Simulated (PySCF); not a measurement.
**HSClO2 (SMILES O=[SH](=O)Cl): HF-D3(0)/ANO-R1 (density fitting with cc-pvqz-jkfit, max memory mb 1860)**

We compute a saddle-point search of HSClO2. The job is set up through a Python script.

Program for the calculation: PySCF 2.14.0.

## Step 1: The molecule

HSClO2: 5 atoms, total charge 0, spin state singlet. As SMILES, `O=[SH](=O)Cl`. The run starts from this shape.

Bond lengths: O1–S2 1.420 Å, S2–O3 1.420 Å, S2–Cl4 2.041 Å. Angles: O1–S2–O3 121.1°, O1–S2–Cl4 109.2°, O3–S2–Cl4 109.1°. A long bond or contact: O1–H5 1.679 Å.

## Step 2: A transition-state search at HF-D3(0)/ANO-R1 (density fitting with cc-pvqz-jkfit, max memory mb 1860)

start.xyz

```xyz
5
ClHO2S
O      0.148470    -1.060370     1.066830
S      0.154100    -0.104110     0.017010
O      0.880580    -0.334830    -1.181260
Cl    -1.770220     0.385150    -0.453590
H      0.643780     0.480370     1.512472
```

job.py

```python
from pyscf import gto, scf
from pyscf.geomopt.geometric_solver import kernel as optimise

molecule = gto.Mole()
molecule.atom = 'start.xyz'
molecule.charge = 0
molecule.spin = 0
molecule.verbose = 3
molecule.max_memory = 1860
molecule.basis = 'ano-r1'
molecule.build()

myscf = scf.RHF(molecule)
myscf = myscf.density_fit(auxbasis='cc-pvqz-jkfit')
myscf.disp = 'd3zero'
converged, mol_eq = optimise(myscf, maxsteps=60, transition=True, hessian=True)
print('converged:', converged)
print(mol_eq.tostring())

myscf.reset(mol_eq)
molecule = mol_eq
myscf.kernel()
energy = myscf.e_tot
print('E = %.10f Eh' % energy)
```

Launch:

```console
$ OMP_NUM_THREADS=1 python job.py
```

What it wrote:

```text
converged SCF energy = -1006.68673376057

WARN: DFTD3 does not support analytical Hessian, using finite difference

WARN: Mole.unit (angstrom) is changed to Bohr

maxiter                   60
transition                True
----------------------------------------------------------
 Transition state optimization requested.
Custom engine selected.
Requested bond order-based connectivity but it is not available in the current engine
Bonds will be generated from interatomic distances less than 1.20 times sum of covalent radii
Creating artificial bond to isolated atom: 5-1
15 internal coordinates being used (instead of 15 Cartesians)
Internal coordinate system (atoms numbered from 1):
Distance 1-2
Distance 1-5
Distance 2-3
Distance 2-4
Angle 2-1-5
Angle 1-2-3
Angle 1-2-4
Angle 3-2-4
Dihedral 5-1-2-3
Dihedral 5-1-2-4
Translation-X 1-5
Translation-Y 1-5
Translation-Z 1-5
Rotation-A 1-5
Rotation-B 1-5
Rotation-C 1-5
> ===== Optimization Info: ====
> Job type: Transition state optimization
> Maximum number of optimization cycles: 60
> Initial / maximum trust radius (Angstrom): 0.010 / 0.030
> Convergence Criteria:
> Will converge when all 5 criteria are reached:
>  |Delta-E| < 1.00e-06
>  RMS-Grad  < 3.00e-04
>  Max-Grad  < 4.50e-04
>  RMS-Disp  < 1.20e-03
>  Max-Disp  < 1.80e-03
> === End Optimization Info ===

[... 11 lines left out ...]
converged SCF energy = -1006.6867337606
[... 17 lines left out ...]
Note: Free energy does not include contribution from imaginary mode(s)
[... 2 lines left out ...]
Zero-point vibrational energy:                                    9.3050 kcal/mol
[... 8 lines left out ...]
Step    0 : Gradient = 6.712e-02/8.867e-02 (rms/max) Energy = -1006.6867337606
[... 33 lines left out ...]
converged SCF energy = -1006.6821598464
[... 43 lines left out ...]
converged SCF energy = -1006.68153635701
[... 43 lines left out ...]
converged SCF energy = -1006.69656850455
[... 43 lines left out ...]
converged SCF energy = -1006.70090628237
[... 43 lines left out ...]
converged SCF energy = -1006.70113872586
[... 13 lines left out ...]
Geometry optimization cycle 12
Cartesian coordinates (Angstrom)
 Atom        New coordinates             dX        dY        dZ
   O   0.193863  -0.983715   1.151366    0.000213  0.000089 -0.000109
   S   0.228140  -0.008028   0.023440    0.000020 -0.000324 -0.000037
   O   0.857506  -0.362825  -1.185013    0.000091 -0.000019  0.000052
  Cl  -1.727917   0.389824  -0.415348    0.000270  0.000197  0.000410
   H   0.505138   0.330977   1.387018   -0.000594  0.000057 -0.000315
converged SCF energy = -1006.70113903156
--------------- DFRHF_Scanner gradients ---------------
         x                y                z
0 O    -0.0000061004    -0.0000570491     0.0000847663
1 S    -0.0000016991     0.0000453356    -0.0000832164
2 O     0.0000030788     0.0000129255    -0.0000000584
3 Cl    -0.0000000207     0.0000017003     0.0000001953
4 H     0.0000047414    -0.0000029122    -0.0000016868
----------------------------------------------
cycle 12: E = -1006.70113903  dE = -3.05693e-07  norm(grad) = 0.000140263
Step   11 : Displace = 4.286e-04/6.855e-04 (rms/max) Trust = 3.000e-02 (=) Grad = 6.273e-05/1.024e-04 (rms/max) E (change) = -1006.7011390316 (-3.057e-07) Quality = 0.904
Hessian Eigenvalues:  -7.070e-01 -2.523e-03 -2.147e-07 -1.112e-07 -4.103e-08  1.073e-07  2.005e-07
 5.007e-02  1.693e-01  2.137e-01  2.569e-01  3.077e-01    .....    6.678e-01  7.084e-01  7.836e-01
Converged! =D

converged: True
O           0.19386335       -0.98371496        1.15136606
S           0.22813992       -0.00802772        0.02344035
O           0.85750640       -0.36282504       -1.18501289
Cl         -1.72791699        0.38982392       -0.41534843
H           0.50513771        0.33097661        1.38701751
converged SCF energy = -1006.7011390316
E = -1006.7011390316 Eh
```

Wall time 2.8 min (1 thread of Intel Xeon at 2.50GHz (Skylake/Cascade Lake), shared host); peak memory 0.53 GiB.

Step by step:

```
step  energy from the first frame kept (eV)  largest force (eV/Å)
   0                                 0.0000                4.5596
   1                                 0.0565                4.3516
   2                                 0.1245                4.1014
   3                                 0.1818                3.7406
   4                                 0.1414                3.3204
   5                                -0.0624                3.1663
   6                                -0.2676                2.4911
   7                                -0.3649                1.3729
   8                                -0.3857                0.3123
   9                                -0.3915                0.1997
  10                                -0.3920                0.0273
  11                                -0.3920                0.0053
```

After the run. Bond lengths: O1–S2 1.492 Å, S2–O3 1.408 Å, S2–Cl4 2.044 Å, S2–H5 1.432 Å. Angles: O1–S2–O3 119.6°, O1–S2–Cl4 105.5°, O3–S2–Cl4 107.0°, O1–S2–H5 55.9°, O3–S2–H5 142.2°, Cl4–S2–H5 110.1°.

## Step 3: Summary of results

At HF-D3(0)/ANO-R1 (density fitting with cc-pvqz-jkfit, max memory mb 1860):

| quantity | value |
| --- | --- |
| total energy at the end | -1006.70114 Eh |
| dipole moment | 2.80 D |
| HOMO energy | -11.42 eV |
| LUMO energy | 1.33 eV |
| HOMO–LUMO gap | 12.75 eV |
| dispersion energy | -6.70 kJ/mol |

What this shows: At the final geometry: Bond lengths: O1–S2 1.492 Å, S2–O3 1.408 Å, S2–Cl4 2.044 Å, S2–H5 1.432 Å. Angles: O1–S2–O3 119.6°, O1–S2–Cl4 105.5°, O3–S2–Cl4 107.0°, O1–S2–H5 55.9°, O3–S2–H5 142.2°, Cl4–S2–H5 110.1°. The basis was made for a relativistic Hamiltonian, but the run is non-relativistic.
